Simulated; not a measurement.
## A rate constant, worked out

An elementary step of C2H6S, singlet (C₂H₆S (CCS) → C₂H₄ (C=C) + H₂S; S–C, C–H broken or loosened, S–H formed or tightened). The start structure is the reactant molecule, and the electronic barrier above it is 3.073 eV by CCSD(T) at an estimated basis limit (MP2 extrapolated from triple and quadruple zeta, plus CCSD(T) − MP2 in triple zeta). Basis: def2-TZVPP and def2-QZVPP; cores frozen in the correlated methods. Extrapolation: Hartree–Fock as exp(−7.88 √X), correlation as X^−2.97. Harmonic wavenumbers at PBE0-D4/def2-TZVP, in cm⁻¹:

Start: 186, 254, 302, 696, 790, 867, 1008, 1043, 1120, 1267, 1296, 1406, 1484, 1484, 1495, 2713, 3053, 3072, 3114, 3130, 3139.

Saddle: 1117i, 277, 296, 374, 439, 635, 831, 921, 979, 1111, 1158, 1254, 1314, 1426, 1456, 1563, 2570, 3120, 3187, 3210, 3286.

**Question.** Work out the transition-state-theory rate constant at 400 K from these numbers alone (harmonic vibrations; rotation, path degeneracy and anharmonicity left out), and the Wigner tunnelling factor. Use 1 cm⁻¹ = 1.2398 × 10⁻⁴ eV and k_B = 8.617 × 10⁻⁵ eV/K.

**Answer.** Zero-point energies, half the sums: start 32919/2 cm⁻¹ = 2.0407 eV; saddle, real modes only, 29407/2 cm⁻¹ = 1.8230 eV.
Barrier with zero-point energy: 3.073 + 1.8230 − 2.0407 = 2.8553 eV.
k_BT = 0.03447 eV, so the barrier is 82.84 k_BT.
Vibrational partition functions from the zero-point level, ln q = −Σ ln(1 − exp(−hν/k_BT)): start 1.942, saddle 1.712.
k = (k_BT/h) exp(ln q‡ − ln q) exp(−E0/k_BT), with log₁₀(k_BT/h in s⁻¹) = 12.92: log₁₀ k = 12.92 + (-0.230 − 82.84)/2.3026 = -23.16, so k ≈ 7 × 10^(-24) s⁻¹.
Wigner factor: 1 + (hν‡/k_BT)²/24 = 1 + (4.02)²/24 = 1.67, too large for this simple formula to be trusted. A change of 1 kcal/mol (0.043 eV) in the barrier would change k by a factor of 3.5 at this temperature.

T1 diagnostic: at most 0.027. The T1 diagnostic is large here, which may signal multireference character or strong orbital relaxation, so CCSD(T) is less sure. The restricted Hartree–Fock reference is unstable towards an unrestricted one at one or more of these structures.

For scale, one of the runs: CCSD(T)/def2-TZVPP, 188 basis functions, launched by `dft run in.yaml --threads 2 --pin off --events-out ev --progress --plain --max-ram 4352MiB`. Time: 27 s of wall clock on 2 CPU threads; the host was shared. Peak host memory: 2 GiB.
